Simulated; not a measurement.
Job for the program: R-CCSD(T)/aug-cc-pV(D+d)Z on H2O (SMILES O) with ghost functions, monomers drawn apart or pushed together. Files ending in .json are basis or fitting sets from the Basis Set Exchange.

Input:
```yaml
crystal:
  periodic: [false, false, false]
  atoms:
    - {symbol: O, position_ang: [0.26315868, -0.07788423, -0.54251780]}
    - {symbol: H, position_ang: [0.12421123, 0.00005789, 0.41181916]}
    - {symbol: H, position_ang: [1.14486876, 0.27479035, -0.69841306]}
basis:
  gaussian:
    orbitals: aug-cc-pV_D+d_Z.json
    ghost_atoms:
      - {symbol: P, position_ang: [-0.69063410, 0.19740948, 3.92913142]}
      - {symbol: H, position_ang: [-0.05491674, -0.51966557, 4.97157190]}
      - {symbol: H, position_ang: [-0.81811406, 1.39271241, 4.67748854]}
      - {symbol: H, position_ang: [-1.98813727, -0.27170544, 4.24548142]}
magnetization: {spin_polarized: false}
correlation: {method: ccsd_t, electrons: outside_noble_gas}
scf: {lower_state_search: off}
```

The head of its log:

```
WARN dft: RAYON_NUM_THREADS=2 ignored (pool sized by the plan → 2); use --threads N
Functional definition: HF
these checks for a lower state are left out or cut short: stability, starts, cluster_reference, orbital_swaps, neighbouring_geometries, increment
integrals: 0.11 GiB planned
814 factors; integrals over basis functions are off by at most 1.1e-3 eV
mean field: 0.13 GiB planned
mean field evaluation 1: about -2067.3086 eV, gradient 3.3e1 eV
mean field evaluation 2: about -2067.3079 eV, gradient 3.3e1 eV
mean field evaluation 4: about -2069.1708 eV, gradient 1.5e0 eV
mean field evaluation 8: about -2069.1785 eV, gradient 6.0e-4 eV
mean field -2069.17852981 eV, -76.0409084309 hartree, gradient 2.1e-6 eV, S^2 0.000000; 0 other end points of the search recorded, 0 dependent functions left out
1 core orbitals not correlated
reference -2069.17852981 eV, -76.0409084309 hartree; 4, 4 occupied and 95, 95 virtual orbitals, 814 factors
```

Task: Predict the final total energy.

Result: -76.2740 hartree (reference determinant -76.0409, T1 diagnostic 0.012).
